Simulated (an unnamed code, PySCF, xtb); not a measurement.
Quantity: homolytic bond dissociation enthalpy at 298 K (no spin–orbit term), in kcal/mol, for 25 gas-phase cases. Each level is set beside frozen-core CCSD(T)/cc-pVTZ (unnamed code) at the same geometry; that level has limits of its own, so these are differences and not errors against nature. The cases were drawn at random from main-group species without core potentials whose T1 diagnostic is under 0.02 (0.04 for open shells) and whose DFT solution showed no instability where it was tested. HF, MP2 and DFT values come from PySCF or the unnamed code, semi-empirical ones (differences of heats of formation) from MOPAC, thermal terms from GFN2-xTB (xtb).

```csv
case,reference level,PBE-D3(BJ)/def2-TZVP
"Cl–Si bond of `Cl[Si](Cl)(Cl)Cl`, giving `Cl[Si](Cl)Cl` and `[Cl]`",104.9,106.9
"F–Ga bond of `[F][Ga]([Cl])[Cl]`, giving `[Cl][Ga][Cl]` and `[F]`",124.3,122.7
"O–B bond of `OB(O)[SiH3]` (H–O–B–Si torsion -178°, Si–B–O–H torsion 178°), giving `O[B][SiH3]` (H–O–B–Si torsion 180°) and `[OH]`",140.7,140.6
"C–Cl bond of `FC(Cl)(Cl)Cl`, giving `F[C](Cl)Cl` and `[Cl]`",72.3,76.3
"Ga–Cl bond of `[F][Ga]([Cl])[Cl]`, giving `[Cl]` and `[F][Ga][Cl]`",99.1,96.3
"F–C bond of `FC(F)(F)Cl`, giving `F[C](F)Cl` and `[F]`",121.3,124.0
"F–Al bond of `[F][Al]([F])[Br]`, giving `[F]` and `[F][Al][Br]`",149.4,150.7
"O–S bond of `OS` (H–O–S–H torsion 91°), giving `[OH]` and `[SH]`",65.7,76.1
"F–C bond of `FC(F)(F)F`, giving `F[C](F)F` and `[F]`",128.8,130.6
"C–O bond of `CO`, giving `[CH3]` and `[OH]`",89.7,95.0
"B–O bond of `BO`, giving `[BH2]` and `[OH]`",150.6,153.9
"B–F bond of `BF`, giving `[BH2]` and `[F]`",167.5,172.5
"Cl–C bond of `ClC(Cl)(Cl)Cl`, giving `Cl[C](Cl)Cl` and `[Cl]`",65.7,69.1
"O–C bond of `C#COC`, giving `C#C[O]` and `[CH3]`",49.7,45.7
"O–Si bond of `O[SiH3]`, giving `[OH]` and `[SiH3]`",119.5,120.4
"C–C bond of `C#CC(C)C`, giving `C#C[CH]C` and `[CH3]`",77.3,72.7
"N–Al bond of `[NH2][Al]([NH2])[Br]`, giving `[NH2]` and `[NH2][Al][Br]`",104.1,102.1
"Si–Br bond of `Cl[Si](Cl)(Br)Br`, giving `Cl[Si](Cl)Br` and `[Br]`",90.7,91.1
"Ga–Cl bond of `[F][Ga]([F])[Cl]`, giving `[Cl]` and `[F][Ga][F]`",99.1,96.2
"Br–Al bond of `[Br][AlH][Br]`, giving `[AlH][Br]` and `[Br]`",102.1,101.4
"F–B bond of `FBF`, giving `[BH]F` and `[F]`",171.6,173.8
"O–B bond of `OBO` (H–O–B–O torsion 0°, O–B–O–H torsion 180°), giving `[BH]O` (H–B–O–H torsion 0°) and `[OH]`",149.3,149.7
"N–C bond of `C#CN(C)C`, giving `C#C[N]C` and `[CH3]`",67.1,63.0
"Cl–Si bond of `Cl[Si](Cl)(Cl)Br`, giving `Cl[Si](Cl)Br` and `[Cl]`",103.6,105.4
"Br–Ga bond of `[Br][Ga]([Br])[Br]`, giving `[Br]` and `[Br][Ga][Br]`",88.8,84.4
```

Question: How far do PBE and the other levels lie from the reference level over this set, and where does PBE do worst and best?

Answer: 
```
level                    cases  mean signed difference  mean absolute difference  largest
-----------------------  -----  ----------------------  ------------------------  -------
B3LYP-D3(BJ)/def2-TZVP      13                   -1.93                      2.31    -6.29
M06-2X/def2-TZVP             6                   +3.41                      3.41    +6.28
PBE-D3(BJ)/def2-TZVP        25                   +0.71                      2.89    +10.4
PBE0-D3(BJ)/def2-TZVP        4                   -0.42                      1.41    -1.95
PBE0-D4/def2-TZVP            4                   -2.70                      2.70    -5.17
ωB97X-D3(BJ)/def2-TZVP       5                   +1.62                      2.02    +3.22
frozen-core MP2/cc-pVTZ     25                   +7.20                      7.20    +15.6
B3LYP/3-21G                 25                   -6.01                      7.72    -28.9
B3LYP/6-311+G**             16                   -6.52                      6.52    -10.4
B3LYP/6-31G*                25                   -4.35                      5.01    -12.1
B3LYP/LANL2DZ                9                   -24.0                      24.0    -35.8
BP86/6-31G*                 25                   -1.36                      4.77    -9.26
M06-2X/6-31G*               25                   +1.31                      3.91    -8.27
PBE/6-31G*                  25                   +0.38                      4.56    +8.66
SVWN5/6-31G*                 9                   +20.6                      20.6    +30.5
frozen-core MP2/6-31G*      23                   +0.64                      2.59    +5.32
HF/3-21G                    22                   -39.3                      39.3    -54.0
HF/6-31G*                   23                   -32.7                      32.7    -41.6
HF/STO-3G                   15                   -29.9                      30.7    -72.1
HF/cc-pVTZ                  25                   -32.2                      32.2    -40.3
```
PBE-D3(BJ)/def2-TZVP lies farthest off for O–S bond of `OS` (H–O–S–H torsion 91°), giving `[OH]` and `[SH]` (+10.4 kcal/mol); C–O bond of `CO`, giving `[CH3]` and `[OH]` (+5.34 kcal/mol); B–F bond of `BF`, giving `[BH2]` and `[F]` (+4.99 kcal/mol). It lies closest for O–B bond of `OB(O)[SiH3]` (H–O–B–Si torsion -178°, Si–B–O–H torsion 178°), giving `O[B][SiH3]` (H–O–B–Si torsion 180°) and `[OH]` (-0.04 kcal/mol); Si–Br bond of `Cl[Si](Cl)(Br)Br`, giving `Cl[Si](Cl)Br` and `[Br]` (+0.35 kcal/mol); O–B bond of `OBO` (H–O–B–O torsion 0°, O–B–O–H torsion 180°), giving `[BH]O` (H–B–O–H torsion 0°) and `[OH]` (+0.38 kcal/mol).
